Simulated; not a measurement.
System: CH$_{2}$O, charge 0, singlet. CH2O (SMILES C=O).
B3LYP-D3(BJ)/def2-TZVP minimum from the program:
```
C
O 1 1.1989
H 1 1.1075 2 122.05
H 1 1.1075 3 115.91 2 180.00
```
Charge 0, spin multiplicity 1.

Total energies in hartree. Open shells are spin-unrestricted; no spin-orbit coupling. Cores are frozen in correlated methods. No relativity. For partners of very few electrons the exact lower level stands in for a higher one.

```csv
species,HF/cc-pVTZ,CCSD(T)/cc-pVTZ,HF/cc-pVQZ,CCSD(T)/cc-pVQZ,CCSDT(Q)/cc-pVQZ
"1: CH2O (formaldehyde, SMILES C=O)",-113.91209,-114.33369,-113.92111,-114.36890,-114.37003
2: O (triplet),-74.81176,-74.97396,-74.81729,-74.99357,-74.99396
3: C (triplet),-37.69157,-37.78076,-37.69331,-37.78654,-37.78704
4: H (doublet),-0.49981,-0.49981,-0.49995,-0.49995,-0.49995
```

Task: Work out the enthalpy of formation at 298 K (by atomisation, with harmonic B3LYP-D3(BJ) thermal terms and the atoms' measured values of the G2/97 table; no spin-orbit terms) in kJ/mol: take Hartree-Fock from cc-pVQZ, extrapolate the CCSD(T) correlation energy as X^-3 (X = 3, 4), and add CCSDT(Q) - CCSD(T) in cc-pVQZ. The further terms named in the bracket sum to +0.55450 hartree. 1 hartree = 2625.5 kJ/mol.

Result: 
Species 1: correlation (64·(-0.44779) - 27·(-0.42160))/37 = -0.46690; step -0.00113; E1 = -113.92111 + (-0.46690) + (-0.00113) = -114.38914
Species 2: correlation (64·(-0.17628) - 27·(-0.16220))/37 = -0.18655; step -0.00039; E2 = -74.81729 + (-0.18655) + (-0.00039) = -75.00423
Species 3: correlation (64·(-0.09323) - 27·(-0.08919))/37 = -0.09618; step -0.00050; E3 = -37.69331 + (-0.09618) + (-0.00050) = -37.78999
Species 4: correlation (64·(0.00000) - 27·(0.00000))/37 = 0.00000; step +0.00000; E4 = -0.49995 + (0.00000) + (+0.00000) = -0.49995
+1·E1 -1·E2 -1·E3 -2·E4 +0.55450 = -0.04052 hartree = -106.4 kJ/mol. Measured: -26.1 kcal/mol, -109.2 kJ/mol (Active Thermochemical Tables 1.112 (ions: stationary electron), as tabulated in the package chemicals); atomic spin-orbit terms, which the calculations lack, would raise the computed values. The composite differs from it by +2.8 kJ/mol; core, relativistic and spin-orbit terms are not in it.
